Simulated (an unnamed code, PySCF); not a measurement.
Wanted: the gas-phase enthalpy of formation of FC(F)F [fluoroform] at 298 K. Reaction (SMILES): FC(F)F + 2 C (CH4) -> 3 CF (CH3F) [fluoromethane]; bond separation energy.

Structures are relaxed separately at B3LYP-D3(BJ)/def2-TZVP in the unnamed code. Valence correlation only, unless marked. UHF or UKS for open shells. Spin-orbit coupling is left out. No relativistic terms. CBS marks a two-point X^-3 extrapolation of the correlation energy; Hartree-Fock from the larger set. Thermal terms are rigid-rotor harmonic-oscillator values from B3LYP-D3(BJ) frequencies (unnamed code or PySCF) at 298.15 K and 1 atm. 1 Eh = 627.5095 kcal/mol. PBE is always shown; the other two functionals were drawn at random. The atomisation route leaves out scalar relativity and anharmonic zero-point terms, the atoms' spin-orbit terms, and in the frozen-core level the core correlation. Atomic data: G2/97 table in ASE.

Tabulated enthalpies of formation of the partners: C (CH4) -17.8 kcal/mol, ATcT 1.112; CF (CH3F) -56.5 kcal/mol, ATcT 1.112.

```
level                                  computed ΔH of the reaction (kcal/mol)  ΔHf by atomisation and measured atoms (kcal/mol)
-------------------------------------  --------------------------------------  ------------------------------------------------
PBE/def2-TZVPD (unnamed code)                                                  32.3                                            -187.0
PBE0-D4/def2-TZVPD (unnamed code + dftd4)                                      33.1                                            -167.8
wB97M-V/def2-TZVPD (unnamed code)                                              32.9                                            -168.0
CCSD(T)/CBS(cc-pVTZ,cc-pVQZ) (unnamed code)                                    33.4                                            -167.6
```

Derive ΔHf from the reaction at each level, and compare how far the levels part by the two routes.


The partners sum to -133.9 kcal/mol (products minus other reactants), so ΔHf = (-133.9 - ΔH):
- PBE/def2-TZVPD: -166.2; errors +0.1 by the reaction, -20.7 by atomisation
- PBE0-D4/def2-TZVPD: -167.0; errors -0.7 by the reaction, -1.5 by atomisation
- wB97M-V/def2-TZVPD: -166.8; errors -0.5 by the reaction, -1.7 by atomisation
- CCSD(T)/CBS(cc-pVTZ,cc-pVQZ): -167.3; errors -1.0 by the reaction, -1.3 by atomisation
All levels span 1.1 kcal/mol by the reaction and 19.4 by atomisation; without PBE they span 0.5 and 0.4. The errors are against the measured -166.3 kcal/mol (ATcT 1.112).
